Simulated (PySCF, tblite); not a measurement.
## A complex of formic acid and ammonia

A gas-phase complex of formic acid and ammonia; neutral, singlet. The structure comes from a short search (6 tight-binding starts) and was relaxed by PBE0-D3(BJ)/def2-TZVPD; another way of binding may lie lower. No frequency run checks that it is a minimum.

Parts: 1 = formic acid (O=CO), atoms 1–5; 2 = ammonia (N), atoms 6–9.

```
atom  part   x (Å)   y (Å)   z (Å)
  O1     1   0.884  -0.667   0.633
  C2     1   0.240   0.402   0.220
  O3     1   0.445   1.004  -0.804
  H4     1   1.585  -0.909  -0.057
  H5     1  -0.538   0.698   0.942
  N6     2   2.640  -1.058  -1.370
  H7     2   3.629  -0.903  -1.215
  H8     2   2.543  -1.868  -1.971
  H9     2   2.266  -0.251  -1.862
```

| contact | kind (by geometry) | distance (Å) | angle (°) |
| --- | --- | --- | --- |
| H4···N6 | hydrogen bond | 1.691 | 169 |

Interaction energies are complex less parts, with the parts frozen as they stand in it; counterpoise-corrected, in kcal/mol (PySCF). The CCSD(T) estimate is Hartree-Fock/aug-cc-pVQZ, plus the MP2 correlation part extrapolated as X⁻³ from aug-cc-pVTZ and aug-cc-pVQZ, plus CCSD(T) less MP2 in aug-cc-pVDZ; noble-gas cores are frozen. It isn't the exact limit.

How strongly do the parts interact, level by level?


```
                         level  interaction  superposition error removed
      Hartree-Fock/aug-cc-pVQZ        -9.26                            -
       wB97M-D3(BJ)/def2-TZVPD       -12.91                        -0.26
        PBE0-D3(BJ)/def2-TZVPD       -14.16                        -0.23
               MP2/aug-cc-pVQZ       -12.93                        -0.44
CCSD(T), estimated basis limit       -12.74                            -
```

What holds them together? Decompose the wB97M-D3(BJ)/def2-TZVPD energy: frozen parts, their antisymmetrised product, then relaxation.

electrostatic -25.8, Pauli repulsion +28.9, orbital relaxation -14.7, dispersion correction -1.6 kcal/mol, which sum to the value before the counterpoise correction; the Pauli term holds the exchange-correlation of the frozen density too. Of the attraction, 61 % is electrostatic, 35 % is orbital relaxation, 4 % is dispersion correction.

The parts were also relaxed and run alone, at the levels used for the complex: shieldings by PBE0/pcSseg-2; core levels by delta-SCF with SCAN, pcX-2 on the ionised atom and pcseg-1 elsewhere, spin-free X2C.

What does binding change?


| property | alone | in the complex | change |
| --- | --- | --- | --- |
| O1–H4 bond (Å) | 0.969 | 1.013 | +0.044 |
| shielding of H4 (ppm) | 25.38 | 16.54 | -8.84 |
| shielding of N6 (ppm) | 263.7 | 239.6 | -24.1 |
| shielding of O1 (ppm) | 117.3 | 85.6 | -31.7 |
| O1 1s core level (eV) | 540.74 | 539.00 | -1.74 |
| C2 1s core level (eV) | 295.66 | 294.69 | -0.97 |
| N6 1s core level (eV) | 405.54 | 406.34 | +0.80 |

The core-hole state of C2 is spin-contaminated (⟨S²⟩ 0.80 against 0.75 for a pure doublet), so that value and differences from it are less sure.

Density functionals tend to overstate the lengthening and the red shift of so strongly bound an X–H bond.

The 5 runs behind this took 9.6 min in all, one thread each of Arm Neoverse V1 on a shared host, launched as `OMP_NUM_THREADS=1 python cluster_run.py task.json out`.
